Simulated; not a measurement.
The input, for the program:

```yaml
crystal:
  periodic: [false, false, false]
  atoms:
    - {symbol: B, position_ang: [0.084376, 0.005225, 1.160457]}
    - {symbol: O, position_ang: [-0.080498, 0.013599, -0.100021]}
    - {symbol: H, position_ang: [-0.003878, -0.018825, -1.060436]}
basis:
  gaussian: {orbitals: def2-mTZVP}
magnetization: {spin_polarized: true, initial_magnetization: 0}
correlation: {method: bccd_t, electrons: valence}
output: {forces: true}
```

```sh
$ dft run in.yaml --threads 1 --pin off --events-out ev --progress --plain --max-ram 2393MiB
```

(1) Roughly how long does this take on 1 thread of Arm Neoverse N1, shared host, and how much host memory?

```
422 factors; integrals over basis functions are off by at most 1.2e-3 eV
mean field evaluation 1: about -2722.8718 eV, gradient 2.3e1 eV
mean field evaluation 2: about -2722.8728 eV, gradient 2.3e1 eV
mean field evaluation 4: about -2724.6547 eV, gradient 1.5e0 eV
mean field evaluation 8: about -2724.6751 eV, gradient 1.2e-3 eV
mean field evaluation 16: about -2724.6740 eV, gradient 2.9e-1 eV
mean field evaluation 32: about -2724.6700 eV, gradient 2.4e-1 eV
mean field -2724.67509201 eV, -100.1299627802 hartree, gradient 1.4e-6 eV, S^2 0.000000; 4 other end points of the search recorded, 0 dependent functions left out
2 core orbitals not correlated: weight in the atoms' cores, before any rotation towards them, 1.000 or more for the frozen orbitals, at most 0.000 for the correlated occupied ones
reference -2724.67509201 eV, -100.1299627802 hartree; 5, 5 occupied and 39, 39 virtual orbitals, 422 factors
second order -7.17787505 eV of doubles, -0.00000000 eV of singles
cycle   1  -7.26702859 eV  change   -8.9e-2 eV  update   8.1e-2
cycle   2  -7.49469738 eV  change   -2.3e-1 eV  update   3.1e-2
cycle   3  -7.57771853 eV  change   -8.3e-2 eV  update   1.7e-2
cycle   4  -7.57121077 eV  change    6.5e-3 eV  update   4.4e-3
cycle   5  -7.57008447 eV  change    1.1e-3 eV  update   1.5e-3
cycle   6  -7.56997933 eV  change    1.1e-4 eV  update   5.2e-4
cycle   7  -7.56971970 eV  change    2.6e-4 eV  update   2.0e-4
cycle   8  -7.56969391 eV  change    2.6e-5 eV  update   6.2e-5
cycle   9  -7.56970489 eV  change   -1.1e-5 eV  update   1.8e-5
cycle  10  -7.56969567 eV  change    9.2e-6 eV  update   5.2e-6
cycle  11  -7.56969600 eV  change   -3.4e-7 eV  update   1.9e-6
cycle  12  -7.56969497 eV  change    1.0e-6 eV  update   6.1e-7
cycle  13  -7.56969490 eV  change    7.5e-8 eV  update   1.9e-7
perturbative correction -0.28795493 eV, -0.0105821484 hartree
the calculation of the forces begins
Total energy: -2732.53274183 eV, -100.4187260851 hartree
Atom 0 at     0.084376     0.005225     1.160457 Å, force     0.227678    -0.027657     0.868535 eV/Å
Atom 1 at    -0.080498     0.013599    -0.100021 Å, force    -0.365167     0.051209    -1.021754 eV/Å
Atom 2 at    -0.003878    -0.018825    -1.060436 Å, force     0.137488    -0.023552     0.153218 eV/Å
Dipole moment:    -0.006598    -0.013130    -0.780145 e Å
```

Forces (eV/Å):
```
B    0.228 -0.028  0.869
O   -0.365  0.051 -1.022
H    0.137 -0.024  0.153
```

## Answers

(1) 7.5 s wall and 0.21 GiB.
